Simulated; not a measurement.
**SiNC, doublet: the ladder up to UCCSDT(Q)**

Geometry: that of the SiNC, quartet, kept fixed.

```xyz
3

C     0.0000    0.0000   -1.3568
N     0.0000    0.0000   -0.1757
Si    0.0000    0.0000    1.5325
```

Basis cc-pVTZ. Correlated methods freeze the noble-gas cores, which leaves 13 electrons in 87 orbitals. R marks a restricted (for open shells ROHF) determinant, U an unrestricted one. Active spaces: valence = (13e, 12o) chosen from the atoms' valence shells.

Full CI isn't at hand for all of this; UCCSDT(Q) serves as the reference, and is uncertain by about the last step of the cluster series. The frozen core follows each run's orbitals, which can shift R against U totals by a few meV.

* UHF ⟨S²⟩: 0.794
* T1 diagnostic (RCCSD): 0.0238
* largest doubles amplitude (RCCSD): 0.074
* T1 diagnostic (UCCSD): 0.0221

```tsv
level	E − E(UCCSDT(Q)) (kcal/mol)	share of correlation (%)	wall time
RHF	274.76	0.00	–
UHF	270.80	1.44	–
RMP2	27.80	89.88	–
UMP2	29.15	89.39	–
RCCSD	15.39	94.40	–
UCCSD	15.20	94.47	–
RCCSD(T)	1.36	99.50	14 s (H100)
UCCSD(T)	1.42	99.48	16 s (H100)
BCCD(T)	1.29	99.53	13 s (H100)
RCCSDT	1.01	99.63	–
UCCSDT	0.98	99.64	–
RCCSDT(Q)	0.10	99.96	72 s (H100)
CASSCF (valence space)	176.93	35.60	–
NEVPT2 (valence space)	37.68	86.29	79 s (H100)
```

The correlation energy at UCCSDT(Q), counted from RHF, is -11.915 eV. That run took 48 s on 2 threads of AMD EPYC 7R13 with a shared H100 80 GB, shared host.

Times hold each run's SCF and search for its determinant on a shared host, so for small cases they say little of a method's own cost.

Natural occupations of CASSCF (valence space) about the gap: 1.984 1.981 1.956 1.952 1.935 0.999 0.064 0.055 0.047 0.019; effectively unpaired electrons, Σ n²(2−n)², 1.07.
